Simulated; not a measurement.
The same path of BFH2O + H (6 atoms, charge 0, multiplicity 2) was run twice with different band settings. Lost on the way: B1–H2. Made: H2–H6.

The calculation used UKS B3LYP-D4/def2-SVP.

Relaxed end points:

```xyz
6
Properties=species:S:1:pos:R:3
B 0.005 -0.095 -0.249
H 0.019 -0.140 0.959
F 1.123 0.209 -0.893
O -1.092 -0.339 -0.991
H -1.870 -0.553 -0.463
H 0.007 0.071 3.615
```

```xyz
6
Properties=species:S:1:pos:R:3
B -0.033 -0.100 -0.532
H 0.091 -0.022 2.405
F 1.100 0.191 -1.134
O -1.141 -0.365 -1.239
H -1.909 -0.565 -0.688
H 0.084 0.013 3.167
```

Common settings: movable images 7; climbing image yes; spring 5.0 eV/Å²; optimiser quadratic models (default); start path through a guess of the saddle point; iteration limit 60; end points relaxed.

| run | force threshold |
| --- | --- |
| 1 | 0.05 eV/Å |
| 2 | 0.5 eV/Å |

Question: What does each run give, and how far can it be trusted?

Answer: Run 1: converged after 14 iterations, highest image 0.329 eV above the first end. A vibrational analysis at the climbing image gives one clearly imaginary mode, 724i cm⁻¹: a first-order saddle point.
Run 2: converged after 6 iterations, highest image 0.332 eV above the first end. The threshold of 0.5 eV/Å is loose, so the images may lie well off the minimum-energy path. Another band between the same ends (7 images) ends at a top of the same energy, where a vibrational analysis finds 1 clearly imaginary mode.

Wall-clock times: B3LYP-D4/def2-SVP relaxation (2 runs, 6 atoms), 26 to 28 s each; B3LYP-D4/def2-SVP vibrational analysis, 43 s; B3LYP-D4/def2-SVP path search (2 runs, 6 atoms), 95 s to 3.3 min each. They ran on one thread of Arm Neoverse V1. Each time covers all that its run computed. The hosts were shared, so the times are rough. The program was a development build.
